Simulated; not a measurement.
Consider the formal loss of a carbene: `CN(C)CF` → `[CH]F` + `CNC`.

Calculated with an electronic-structure code (gas phase, PBE0-D4/def2-TZVP geometries, no zero-point term in ΔE). CCSD(T)/CBS is the MP2 limit (def2-TZVPP, def2-QZVPP) plus CCSD(T) − MP2 in def2-TZVPP, frozen cores. This one scheme is used for every species. Functionals use def2-TZVPP. One conformer a species, not always the lowest.

```
             level  ΔE (kcal/mol)  difference from CCSD(T)/CBS
            B97M-V           93.2                          0.3
           PBE0-D4           98.6                          5.7
           ωB97X-V           94.8                          1.9
     CCSD/def2-SVP           93.3                          0.4
  CCSD(T)/def2-SVP           93.8                          0.9
     HF/def2-TZVPP           81.3                        -11.6
     HF/def2-QZVPP           81.1                        -11.8
SCS-MP2/def2-QZVPP           94.5                          1.6
     MP2/CBS(def2)           99.8                          6.9
    CCSD/CBS(def2)           91.8                         -1.1
       CCSD(T)/CBS           92.9                            0
```

(1) What do rigid-rotor, harmonic-oscillator terms from PBE0-D4/def2-TZVP frequencies (298.15 K, 1 bar) make of the CCSD(T)/CBS value? (An estimate is asked.)

Largest T1 diagnostic among the species: 0.018.

Answers

(1) The program gave: ΔZPE = -5.5 kcal/mol, ΔH = +88.6 kcal/mol, ΔS = 175 J/(mol·K), ΔG = +76.2 kcal/mol.

Leaving LDA and LC-ωPBE aside and taking each functional with its dispersion term where it has one, the values, not all of them listed here, spread over 8.9 kcal/mol, from BLYP-D4 to r2SCAN0-D4. LDA lies +15.9 kcal/mol from PBE without D4. The D4 term adds +3.0 kcal/mol with B3LYP and +1.6 kcal/mol with PBE0; it sums over pairs of atoms, weighted by their polarisabilities, and B3LYP, whose exchange is more repulsive, gets the larger term.

CCSD(T)/CBS has its own doubt, a few kJ/mol and more with outer-core shells, so smaller differences from it don't rank the levels.

B3LYP here is the variant with VWN-RPA as its local correlation; programs differ in this.

Wall-clock times of runs on species here (3 to 13 atoms): BLYP-D4/def2-TZVPP single point (3 runs), 0.61 to 1.9 s each on 2 to 4 threads; LC-wPBE/def2-TZVPP single point (2 runs), 0.96 to 2.1 s each on 2 to 4 threads; r2SCAN0-D4/def2-TZVPP single point (3 runs), 1.4 to 3.7 s each on 2 to 4 threads; CCSD(T)/def2-QZVPP single point, 8.5 s on 2 threads; MP2/def2-QZVPP single point (2 runs), 12 to 22 s each on 2 to 4 threads; PBE0-D4/def2-TZVP vibrational analysis (3 runs), 5.5 s to 2.2 min each on 2 to 4 threads. The processor was Arm Neoverse V2 (where recorded). Some hosts were shared, so the times are rough. The program was a development build.
